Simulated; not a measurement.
`OCC1CO1` + HCl → `ClC1CO1` + CH₃OH at 500 K and 1 bar (substitution at a C–C bond).

Gas-phase electronic energies from the program, PBE0-D4/def2-TZVP geometries. CCSD(T)/CBS is the MP2 limit (def2-TZVPP, def2-QZVPP) plus CCSD(T) − MP2 in def2-TZVPP, frozen cores. This one scheme is used for every species. One conformer a species, not always the lowest.

```tsv
species	CCSD(T)/CBS energy (Eh)	H − E (kJ/mol)	S (J/(mol·K))
`OCC1CO1`	-268.05780	277.8	358.1
HCl	-460.38127	32.5	201.9
`ClC1CO1`	-612.80515	155.6	316.2
CH₃OH	-115.61712	157.0	265.4
```

H − E and S are ideal-gas, rigid-rotor, harmonic terms from PBE0-D4/def2-TZVP, for one conformer and one mirror image of each species. 1 Eh = 2625.50 kJ/mol, R = 8.31446 J/(mol·K).

**Question.** By hand: ΔE, ΔH, ΔS and ΔG.

**Answer.** ΔE = (-612.80515) + (-115.61712) − (-268.05780) − (-460.38127) = 0.01680 Eh = 44.1 kJ/mol. Δ(H − E) = 155.6 + 157.0 − 277.8 − 32.5 = 2.3, so ΔH = 46.4 kJ/mol. ΔS = 316.2 + 265.4 − 358.1 − 201.9 = 21.6 J/(mol·K). ΔG = 46.4 − 500 × (21.6)/1000 = 35.6 kJ/mol.

**Question.** By hand: the equilibrium constant, and the temperature at which ΔG would vanish if ΔH and ΔS stayed fixed.

**Answer.** log₁₀ K = −ΔG/(RT ln 10) = -3.7. ΔG = 0 at ΔH/ΔS = 2148 K.

ΔH outweighs TΔS. A doubt of 5 kJ/mol in ΔE shifts log₁₀ K by 0.5 here. Other conformers and mirror images would add mixing entropy, several J/(mol·K) or more a flexible species. These are equilibria of isolated gas molecules and say nothing of rates. Largest T1 diagnostic: 0.011 (customary marks: 0.02 for closed shells, 0.045 for open ones).

Wall-clock times of runs on species here (2 to 11 atoms): PBE0-D4/def2-TZVPP single point (4 runs), 0.2 to 1.7 s each on 2 to 4 threads; MP2/def2-QZVPP single point (2 runs), 8 to 15 s each on 4 threads; CCSD(T)/def2-TZVPP single point (4 runs), 0.25 to 85 s each on 2 to 4 threads; CCSD(T)/def2-QZVPP single point (2 runs), 0.95 to 87 s each on 2 threads. The processor wasn't recorded. The program was a development build.
